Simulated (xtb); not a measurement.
# GFN1-xTB run of C4H11N (diethylamine)

Aim: the energy change on altering one bond length of C4H11N (diethylamine) at GFN1-xTB, from 2 runs. 

The results are computed with xtb 6.7.1.

7 further runs of the same task are left out: 7 set aside as unsound or not needed.

## Step 1: The structure to begin with

C4H11N has 16 atoms, charge 0, and is taken as a singlet. SMILES: `CCNCC`. The shape is that of a GFN2-xTB optimisation. This is one conformer, not always the lowest.

Bond lengths: C1–C2 1.533 Å, C2–N3 1.447 Å, N3–C4 1.451 Å, C4–C5 1.524 Å, C1–H6 1.087 Å, C1–H7 1.087 Å, C1–H8 1.089 Å, C2–H9 1.094 Å, C2–H10 1.094 Å, N3–H11 1.016 Å, C4–H12 1.094 Å, C4–H13 1.104 Å, C5–H14 1.086 Å, C5–H15 1.087 Å, C5–H16 1.088 Å. Some angles: C1–C2–N3 115.9°, C2–N3–C4 115.8°, N3–C4–C5 109.7°, C1–C2–H9 109.4°, C1–C2–H10 109.0°, N3–C2–H9 107.4°, N3–C2–H10 106.9°, C2–C1–H6 110.0°, C2–C1–H7 110.9°, C2–C1–H8 110.4°.

## Step 2: Energy and gradient at GFN1-xTB

.CHRG

```
0
```

.UHF

```
0
```

mol.xyz

```xyz
16

C     -1.72748000    -0.52150000    -1.22205000
C     -0.59192000    -1.26560000    -0.50959000
N      0.06822000    -0.53980000     0.55452000
C      0.83783000     0.61964000     0.14391000
C      1.63553000     1.15339000     1.32724000
H     -2.19144000    -1.17138000    -1.95934000
H     -1.35185000     0.36242000    -1.73215000
H     -2.48727000    -0.21330000    -0.50583000
H      0.17352000    -1.54631000    -1.23923000
H     -0.98935000    -2.18460000    -0.06800000
H     -0.60892000    -0.26731000     1.26066000
H      1.52394000     0.29241000    -0.64340000
H      0.21532000     1.43264000    -0.26816000
H      2.25902000     0.36411000     1.73737000
H      2.26835000     1.97986000     1.01431000
H      0.96649000     1.50534000     2.10975000
```

Started as:

```console
xtb mol.xyz --gfn1 --grad -P 1 > xtb.out
```

What it wrote:

```text
* xtb version 6.7.1
[...]
[WARNING] Please study the warnings concerning your input carefully
-1- prog_main_parseArguments: The use of '--gfn1' is discouraged, please use '--gfn 1' next time
########################################################################
[...]
          :  # basis functions                  42          :
[...]
          :  # electrons                        32          :
[...]
          :  Hamiltonian                  GFN1-xTB          :
[...]
          :  net charge                          0          :
          :  unpaired electrons                  0          :
[...]
   *** convergence criteria satisfied after 8 iterations ***
[...]
         ::                     SUMMARY                     ::
         :::::::::::::::::::::::::::::::::::::::::::::::::::::
         :: total energy             -17.591598278550 Eh    ::
         :: gradient norm              0.017875900533 Eh/a0 ::
         :: HOMO-LUMO gap              7.068293788979 eV    ::
         ::.................................................::
         :: SCC energy               -17.814922363102 Eh    ::
         :: -> electrostatic           0.016819004808 Eh    ::
         :: repulsion energy           0.228315260743 Eh    ::
         :: dispersion energy         -0.004991176192 Eh    ::
         :: halogen bond corr.         0.000000000000 Eh    ::
         :: add. restraining           0.000000000000 Eh    ::
         :: total charge              -0.000000000000 e     ::
         :::::::::::::::::::::::::::::::::::::::::::::::::::::
[...]
        16        2.0000           -0.3874769             -10.5438 (HOMO)
        17                         -0.1277219              -3.4755 (LUMO)
[...]
     #   Z sym  total        # sym  WBO       # sym  WBO       # sym  WBO
 ---------------------------------------------------------------------------
     1   6 C    3.996 --     2 C    1.003     8 H    0.988     6 H    0.987
                             7 H    0.987
     2   6 C    3.976 --     1 C    1.003     3 N    0.987     9 H    0.981
                            10 H    0.980
     3   7 N    3.012 --     2 C    0.987     4 C    0.984    11 H    0.952
     4   6 C    3.979 --     5 C    1.016     3 N    0.984    12 H    0.981
                            13 H    0.974
     5   6 C    3.997 --     4 C    1.016    15 H    0.988    16 H    0.988
                            14 H    0.987
     6   1 H    1.005 --     1 C    0.987
     7   1 H    1.006 --     1 C    0.987
     8   1 H    1.005 --     1 C    0.988
     9   1 H    1.011 --     2 C    0.981
[...]
          | TOTAL ENERGY              -17.591598278550 Eh   |
          | GRADIENT NORM               0.017875900533 Eh/α |
          | HOMO-LUMO GAP               7.068293788979 eV   |
           -------------------------------------------------
[...]
```

Standard error:

```text
normal termination of xtb
```

It took 0.11 s on 1 thread of AMD EPYC 7R43 (Zen 3), shared host.

## Step 3: The distorted shape

.CHRG is that of step 2.

.UHF is that of step 2.

in.coord

```
$coord angs
    -2.2763700    -0.2597150    -0.5922000  C
    -1.1408100    -1.0038150     0.1202600  C
    -0.4806700    -0.2780150     1.1843700  N
     0.2889400     0.8814250     0.7737600  C
     1.0866400     1.4151750     1.9570900  C
    -2.7403300    -0.9095950    -1.3294900  H
    -1.9007400     0.6242050    -1.1023000  H
    -3.0361600     0.0484850     0.1240200  H
    -0.3753700    -1.2845250    -0.6093800  H
    -1.5382400    -1.9228150     0.5618500  H
    -1.1578100    -0.0055250     1.8905100  H
     1.5239400     0.2924100    -0.6434000  H
    -0.3335700     1.6944250     0.3616900  H
     1.7101300     0.6258950     2.3672200  H
     1.7194600     2.2416450     1.6441600  H
     0.4176000     1.7671250     2.7396000  H
$end
```

Started as:

```console
xtb in.coord --grad --gfn 1 | tee run.log
```

What it wrote:

```text
* xtb version 6.7.1
[...]
          :  # basis functions                  42          :
[...]
          :  # electrons                        32          :
[...]
          :  Hamiltonian                  GFN1-xTB          :
[...]
          :  net charge                          0          :
          :  unpaired electrons                  0          :
[...]
   *** convergence criteria satisfied after 10 iterations ***
[...]
         ::                     SUMMARY                     ::
         :::::::::::::::::::::::::::::::::::::::::::::::::::::
         :: total energy             -17.470305370493 Eh    ::
         :: gradient norm              0.084233287416 Eh/a0 ::
         :: HOMO-LUMO gap              2.797633803480 eV    ::
         ::.................................................::
         :: SCC energy               -17.677256727790 Eh    ::
         :: -> electrostatic           0.016841885186 Eh    ::
         :: repulsion energy           0.212304370450 Eh    ::
         :: dispersion energy         -0.005353013153 Eh    ::
         :: halogen bond corr.         0.000000000000 Eh    ::
         :: add. restraining           0.000000000000 Eh    ::
         :: total charge               0.000000000000 e     ::
         :::::::::::::::::::::::::::::::::::::::::::::::::::::
[...]
        16        2.0000           -0.3931244             -10.6975 (HOMO)
        17                         -0.2903132              -7.8998 (LUMO)
[...]
     #   Z sym  total        # sym  WBO       # sym  WBO       # sym  WBO
 ---------------------------------------------------------------------------
     1   6 C    3.996 --     2 C    1.003     8 H    0.988     6 H    0.986
                             7 H    0.986
     2   6 C    3.972 --     1 C    1.003     3 N    0.983    10 H    0.981
                             9 H    0.976
     3   7 N    3.039 --     4 C    1.022     2 C    0.983    11 H    0.923
     4   6 C    3.951 --     5 C    1.031     3 N    1.022    13 H    0.981
                            12 H    0.860
     5   6 C    3.997 --     4 C    1.031    15 H    0.986    14 H    0.985
                            16 H    0.967
     6   1 H    1.005 --     1 C    0.986
     7   1 H    1.006 --     1 C    0.986
     8   1 H    1.005 --     1 C    0.988
     9   1 H    1.023 --     2 C    0.976
[...]
          | TOTAL ENERGY              -17.470305370493 Eh   |
          | GRADIENT NORM               0.084233287416 Eh/α |
          | HOMO-LUMO GAP               2.797633803480 eV   |
           -------------------------------------------------
[...]
```

Standard error:

```text
normal termination of xtb
```

It took 0.12 s on 1 thread of AMD EPYC 7R43 (Zen 3), shared host.

## Step 4: What came out

At GFN1-xTB:

| quantity | value |
| --- | --- |
| first shape: total energy | -17.59160 Eh |
| first shape: dipole moment | 1.44 D |
| first shape: HOMO energy | -10.54 eV |
| first shape: LUMO energy | -3.48 eV |
| first shape: HOMO–LUMO gap | 7.07 eV |
| first shape: dispersion energy | -13.10 kJ/mol |
| first shape: largest force on an atom | 0.508 eV/Å |
| distorted shape: total energy | -17.47031 Eh |
| distorted shape: dipole moment | 2.22 D |
| distorted shape: HOMO energy | -10.70 eV |
| distorted shape: LUMO energy | -7.90 eV |
| distorted shape: HOMO–LUMO gap | 2.80 eV |
| distorted shape: dispersion energy | -14.05 kJ/mol |
| distorted shape: largest force on an atom | 3.696 eV/Å |
| energy change with the C4–H12 bond stretched from 1.094 to 1.970 Å | 3.301 eV |

With the C4–H12 bond stretched from 1.094 to 1.970 Å the energy rises by 3.30 eV (76 kcal/mol). The first shape isn't relaxed at this level, so the change isn't measured from a minimum. The largest force (first shape) is 0.51 eV/Å: the shape isn't a stationary point for this species at this level. Mulliken charges (first shape) run from -0.42 on N3 to +0.19 on H11.
